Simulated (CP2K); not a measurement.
# C3H3N (SMILES C=C=C=N): a chain of runs

Aim: a structure relaxation (GFN1-xTB), then vibrational wavenumbers, then a saddle-point search of C3H3N. 

Program for the calculation: CP2K 2026.2.

4 further runs of the same task are left out: 2 that didn't finish, 2 set aside as unsound or not needed.

**1. The system as given**

The species is C3H3N (7 atoms), meant as a singlet with charge 0. As SMILES, `C=C=C=N`. All atoms were displaced at random from a relaxed shape. The run starts from this shape.

Bond lengths: C1–C2 1.282 Å, C2–C3 1.223 Å, C3–N4 1.258 Å, C1–H5 1.084 Å, C1–H6 1.085 Å, N4–H7 1.065 Å. Angles: C1–C2–C3 176.4°, C2–C3–N4 172.5°, C2–C1–H5 122.9°, C2–C1–H6 121.1°, C3–N4–H7 112.0°, H5–C1–H6 116.0°.

**2. A structure relaxation at GFN1-xTB (run 1)**

mol.inp reads:

```
&GLOBAL
   PROJECT_NAME mol
   RUN_TYPE GEO_OPT
   PRINT_LEVEL LOW
&END
&FORCE_EVAL
   METHOD QS
   &DFT
      ! Quickstep
      &QS
         METHOD XTB
         EPS_DEFAULT 1.0E-10
         &XTB
            GFN_TYPE 1
            CHECK_ATOMIC_CHARGES F
         &END
      &END
      ! isolated system
      &POISSON
         PERIODIC NONE
         POISSON_SOLVER ANALYTIC
      &END
      ! SCF settings
      &SCF
         SCF_GUESS ATOMIC
         EPS_SCF 1.0E-07
         MAX_SCF 80
         ADDED_MOS 8
         &DIAGONALIZATION
            ALGORITHM STANDARD
         &END
         &MIXING
            METHOD BROYDEN_MIXING
            ALPHA 0.4
            NBUFFER 8
         &END
      &END
      &PRINT
         &MOMENTS
            PERIODIC F
            REFERENCE COM
            MAX_MOMENT 1
         &END
         &MULLIKEN OFF
         &END
         &HIRSHFELD OFF
         &END
      &END
   &END
   &SUBSYS
      ! box in angstrom
      &CELL
         ABC 11.4 11.7 9.8
         PERIODIC NONE
      &END
      &COORD
         C     -0.974891     1.172489     0.160736
         C     -0.186688     0.191039    -0.083593
         C      0.614181    -0.715505    -0.265468
         N      1.349280    -1.685224    -0.585459
         H     -1.562996     1.661389    -0.607246
         H     -1.098696     1.553540     1.168949
         H      1.875090    -2.081074     0.252427
      &END
      &TOPOLOGY
         &CENTER_COORDINATES
         &END
      &END
   &END
&END
! ionic moves
&MOTION
   &GEO_OPT
      OPTIMIZER BFGS
      MAX_ITER 100
      MAX_FORCE 1.0E-04
      RMS_FORCE 6.7E-05
   &END
   &PRINT
      &TRAJECTORY
         &EACH
            GEO_OPT 1
         &END
      &END
      &FORCES ON
         &EACH
            GEO_OPT 1
         &END
      &END
      &RESTART OFF
      &END
      &RESTART_HISTORY OFF
      &END
   &END
&END
```

Started as:

```bash
OMP_NUM_THREADS=1 cp2k.psmp mol.inp > mol.out
```

Log:

```text
CP2K| version string:                                       CP2K version 2026.2
[...]
 GLOBAL| Method name                                                        CP2K
[...]
 GLOBAL| Run type                                                        GEO_OPT
[...]
                             - Atoms:                                          7
[...]
                             - Spherical basis functions:                     22
[...]
 Number of electrons:                                                         20
[...]
     1 NoMix/Diag. 0.40E+00    0.0     0.90073098       -10.9539926762 -1.10E+01
[...]
  *** SCF run converged in    42 steps ***
[...]
 ENERGY| Total FORCE_EVAL ( QS ) energy [hartree]            -11.036549434575596
[...]
 OPT| Step number                                                              0
[...]
 OPT| Total energy [hartree]                                      -11.0365494346
[...]
 OPT| Step number                                                             12
[...]
 OPT| Total energy [hartree]                                      -11.0437622812
[...]
 OPT| Step number                                                             13
[...]
 OPT| Total energy [hartree]                                      -11.0437624342
[...]
 ***                    GEOMETRY OPTIMIZATION COMPLETED                      ***
[...]
    21 Broy./Diag. 0.40E+00    0.0     0.00000004       -11.0437624170  5.04E-08
  *** SCF run converged in    21 steps ***
[...]
 TB_DIPOLE| Moment [Debye]         -0.13128035       0.42061878       1.13651692
 TB_DIPOLE| Derivative [a.u.]       0.00000000       0.00000000       0.00000000
 ENERGY| Total FORCE_EVAL ( QS ) energy [hartree]            -11.043762417037239
[...]
```

Run time: 1.2 s. Hardware: 1 thread of Arm Neoverse N1, shared host; peak memory 0.15 GiB.

Steps, from the record of the run:

| step | energy from the first frame kept (eV) | largest force (eV/Å) |
| --- | --- | --- |
| 1 | 0.0000 | 0.9318 |
| 2 | -0.0169 | 0.1301 |
| 3 | -0.0204 | 0.2086 |
| 4 | -0.0240 | 0.2296 |
| 5 | -0.0258 | 0.1391 |
| 6 | -0.0265 | 0.0466 |
| 7 | -0.0266 | 0.0141 |
| 8 | -0.0267 | 0.0078 |
| 9 | -0.0267 | 0.0166 |
| 10 | -0.0268 | 0.0276 |
| 11 | -0.0268 | 0.0246 |
| 12 | -0.0268 | 0.0101 |
| 13 | -0.0268 | 0.0018 |
| 14 | -0.0268 | 0.0018 |

After the run. Bond lengths: C1–C2 1.315 Å, C2–C3 1.270 Å, C3–N4 1.233 Å, C1–H5 1.085 Å, C1–H6 1.086 Å, N4–H7 1.017 Å. Angles: C1–C2–C3 168.2°, C2–C3–N4 165.5°, C2–C1–H5 121.9°, C2–C1–H6 122.9°, C3–N4–H7 118.4°, H5–C1–H6 115.2°.

**3. Vibrational wavenumbers at GFN1-xTB (run 2)**

molecule.inp reads:

```
&FORCE_EVAL
   METHOD QS
   &DFT
      &QS
         METHOD XTB
         EPS_DEFAULT 1.0E-10
         &XTB
            GFN_TYPE 1
            CHECK_ATOMIC_CHARGES F
         &END XTB
      &END QS
      # isolated system
      &POISSON
         PERIODIC NONE
         POISSON_SOLVER ANALYTIC
      &END POISSON
      # self-consistent field
      &SCF
         SCF_GUESS ATOMIC
         EPS_SCF 1.0E-08
         MAX_SCF 80
         ADDED_MOS 8
         &DIAGONALIZATION
            ALGORITHM STANDARD
         &END DIAGONALIZATION
         &MIXING
            METHOD BROYDEN_MIXING
            ALPHA 0.4
            NBUFFER 8
         &END MIXING
      &END SCF
      &PRINT
         &MOMENTS
            PERIODIC F
            REFERENCE COM
            MAX_MOMENT 1
         &END MOMENTS
         &MULLIKEN OFF
         &END MULLIKEN
         &HIRSHFELD OFF
         &END HIRSHFELD
      &END PRINT
   &END DFT
   &SUBSYS
      # vacuum box
      &CELL
         ABC 11.5 11.9 9.8
         PERIODIC NONE
      &END CELL
      &COORD
         C      4.543492     7.259519     4.775149
         C      5.347587     6.264659     4.468804
         C      6.176900     5.303925     4.429666
         N      6.913795     4.376946     4.087330
         H      3.946469     7.766082     4.024362
         H      4.426511     7.633978     5.788309
         H      7.468227     3.910432     4.800876
      &END COORD
      &TOPOLOGY
         &CENTER_COORDINATES
         &END CENTER_COORDINATES
      &END TOPOLOGY
   &END SUBSYS
&END FORCE_EVAL

&VIBRATIONAL_ANALYSIS
   DX 0.01
   INTENSITIES T
   NPROC_REP 1
   # extra output
   &PRINT
      &PROGRAM_RUN_INFO ON
      &END PROGRAM_RUN_INFO
   &END PRINT
&END VIBRATIONAL_ANALYSIS

&GLOBAL
   PROJECT_NAME molecule
   RUN_TYPE VIBRATIONAL_ANALYSIS
   PRINT_LEVEL LOW
&END GLOBAL
```

Started as:

```bash
OMP_NUM_THREADS=1 cp2k.psmp -i molecule.inp > molecule.out 2>&1
```

Log:

```text
CP2K| version string:                                       CP2K version 2026.2
[...]
 GLOBAL| Method name                                                        CP2K
[...]
 GLOBAL| Run type                                           VIBRATIONAL_ANALYSIS
[...]
                             - Atoms:                                          7
[...]
                             - Spherical basis functions:                     22
[...]
  Dipole moment [Debye]
    X=   -0.00738098 Y=    0.00729828 Z=    0.00835211     Total=     0.01332297
 VIB|
[...]
 VIB|Frequency (cm^-1)  1.5869791187E+02    2.0507705265E+02    3.0519469492E+02
 VIB|IR int (KM/Mole)   2.8476004539E+00    1.5097127683E-02    6.0941621932E+00
[...]
 VIB|Frequency (cm^-1)  1.4023857330E+03    1.7348417233E+03    2.2124774189E+03
 VIB|IR int (KM/Mole)   1.3761577378E+01    7.1098899061E+01    2.4261379812E+02
[...]
 VIB|Frequency (cm^-1)  3.0559756104E+03    3.0886454940E+03    3.4062059554E+03
 VIB|IR int (KM/Mole)   1.5755681617E+01    6.6881859638E+00    6.4269024875E+00
[...]
```

It took 3.6 s on 1 thread of Arm Neoverse N1, shared host; peak memory 0.16 GiB.

**4. A saddle-point search at GFN1-xTB (run 3)**

job.inp reads:

```
&FORCE_EVAL
   METHOD QUICKSTEP
   &DFT
      # Quickstep
      &QS
         METHOD XTB
         EPS_DEFAULT 1.0E-10
         &XTB
            GFN_TYPE 1
            CHECK_ATOMIC_CHARGES F
         &END XTB
      &END QS
      &POISSON
         PERIODIC NONE
         POISSON_SOLVER ANALYTIC
      &END POISSON
      &SCF
         SCF_GUESS ATOMIC
         EPS_SCF 1.0E-08
         MAX_SCF 80
         ADDED_MOS 8
         &DIAGONALIZATION
            ALGORITHM STANDARD
         &END DIAGONALIZATION
         &MIXING
            METHOD BROYDEN_MIXING
            ALPHA 0.4
            NBUFFER 8
         &END MIXING
      &END SCF
      &PRINT
         &MOMENTS
            PERIODIC F
            REFERENCE COM
            MAX_MOMENT 1
         &END MOMENTS
         &MULLIKEN OFF
         &END MULLIKEN
         &HIRSHFELD OFF
         &END HIRSHFELD
      &END PRINT
   &END DFT
   &SUBSYS
      # vacuum box
      &CELL
         ABC 11.7 12.1 10.2
         PERIODIC NONE
      &END CELL
      &COORD
         C      4.627758     7.205436     4.953903
         C      5.240251     6.264881     3.951760
         C      6.173336     5.332180     4.531954
         N      6.912413     4.407767     4.209842
         H      3.805692     8.073224     4.634261
         H      4.907788     7.171229     6.168698
         H      7.464310     3.942861     4.920343
      &END COORD
      &TOPOLOGY
         &CENTER_COORDINATES
         &END CENTER_COORDINATES
      &END TOPOLOGY
   &END SUBSYS
&END FORCE_EVAL

# ionic moves
&MOTION
   &GEO_OPT
      TYPE TRANSITION_STATE
      OPTIMIZER CG
      MAX_ITER 60
      MAX_FORCE 6.0E-4
      RMS_FORCE 4.0E-4
      &CG
         &LINE_SEARCH
            TYPE 2PNT
            &2PNT
               MAX_ALLOWED_STEP 0.15
               LINMIN_GRAD_ONLY T
            &END 2PNT
         &END LINE_SEARCH
      &END CG
      &TRANSITION_STATE
         METHOD DIMER
         &DIMER
            DR [angstrom] 0.01
            INTERPOLATE_GRADIENT T
            ANGLE_TOLERANCE [deg] 5.0
            &ROT_OPT
               OPTIMIZER CG
               MAX_ITER 10
               &CG
                  &LINE_SEARCH
                     TYPE 2PNT
                     &2PNT
                        MAX_ALLOWED_STEP 0.15
                     &END 2PNT
                  &END LINE_SEARCH
               &END CG
            &END ROT_OPT
            &DIMER_VECTOR
                 0.07022  -0.04507   0.14896
                -0.08945   0.00018  -0.43087
                -0.00297   0.02355   0.08524
                -0.00115   0.02568   0.10209
                -0.11731   0.25595   0.50825
                 0.40106  -0.38562   0.31699
                -0.00326   0.02702   0.09956
            &END DIMER_VECTOR
         &END DIMER
      &END TRANSITION_STATE
   &END GEO_OPT
   &PRINT
      &TRAJECTORY
         &EACH
            GEO_OPT 1
         &END EACH
      &END TRAJECTORY
      &FORCES ON
         &EACH
            GEO_OPT 1
         &END EACH
      &END FORCES
      &RESTART OFF
      &END RESTART
      &RESTART_HISTORY OFF
      &END RESTART_HISTORY
   &END PRINT
&END MOTION

&GLOBAL
   PROJECT job
   RUN_TYPE GEO_OPT
   PRINT_LEVEL LOW
&END GLOBAL
```

Started as:

```bash
OMP_NUM_THREADS=1 cp2k.psmp -i job.inp -o job.out
```

Log:

```text
CP2K| version string:                                       CP2K version 2026.2
 CP2K| Input file name                                                   job.inp

[... 78 lines left out ...]
  Step     Update method      Time    Convergence         Total energy    Change
[... 85 lines left out ...]
  Repulsive potential energy:                                   0.12053920455604
[... 1 line left out ...]
  DFTB3 3rd order energy:                                       0.00021473354498
[... 3 lines left out ...]
  Total energy:                                               -10.95853455981062
[... 5 lines left out ...]
 *  \___/     SCF run NOT converged. To continue the calculation regardless,   *
 *    |             please set the keyword IGNORE_CONVERGENCE_FAILURE.         *
[... 5 lines left out ...]
 ===== Routine Calling Stack =====

           10 scf_env_do_scf
            9 qs_energies
            8 qs_forces
            7 cp_eval_at_ts_low
            6 cp_eval_at_ts
            5 cp_eval_at
            4 cp_cg_main
            3 geoopt_cg
            2 cp_geo_opt
            1 CP2K

Program received signal SIGABRT: Process abort signal.

Backtrace for this error:
#0  0x48cddf88f957 in ???
#1  0x48ce00144cac in __pthread_kill_implementation
#2  0x48ce000ebfb7 in raise
#3  0x48ce000d5d37 in abort
#4  0x48cddff62d83 in ???
#5  0x48cddff64297 in ???
#6  0x48cde0e399ab in ???
#7  0x48cde0e43c7b in ???
#8  0x48cde0cb555b in ???
#9  0x48cddfb44d13 in ???
#10  0x48cddf93a0cf in ???
#11  0x48cde20eb857 in ???
#12  0x48cde20ec1db in ???
#13  0x48cde140f327 in ???
#14  0x48cde13ed5ff in ???
#15  0x48cde140ed83 in ???
#16  0x48cde0216f57 in ???
#17  0x48cde0219d0b in ???
#18  0x48cddf930db3 in ???
#19  0x48cddf92ef13 in ???
#20  0x48ce000d6573 in __libc_start_call_main
#21  0x48ce000d6657 in __libc_start_main_impl
#22  0x48cddf92f06f in ???
#23  0xffffffffffffffff in ???
```

Wall time 0.58 s (1 thread of Arm Neoverse N1, shared host); peak memory 0.15 GiB.

The iterations ended before the threshold was met.

**5. What came out**

| quantity | value |
| --- | --- |
| run 1, GFN1-xTB: total energy at the end | -11.04376 Eh |
| run 1, GFN1-xTB: dipole moment (from atomic charges alone) | 1.22 D |
| run 1, GFN1-xTB: dispersion energy | -4.31 kJ/mol |
| run 2, GFN1-xTB: lowest harmonic wavenumber | 159 cm⁻¹ |
| run 2, GFN1-xTB: highest harmonic wavenumber | 3406 cm⁻¹ |
| run 2, GFN1-xTB: zero-point energy | 123.9 kJ/mol |
| run 3, GFN1-xTB | no result (not converged) |

What this shows: The dipole (run 1, GFN1-xTB) comes from point charges on the atoms alone, without atomic dipoles, so it is partial. The optimisation (run 1, GFN1-xTB) took 13 steps and changed the energy by -0.196 eV. All 15 modes (run 2, GFN1-xTB) are real, so the shape is a minimum at this level. 1 of the 3 runs did not end normally.
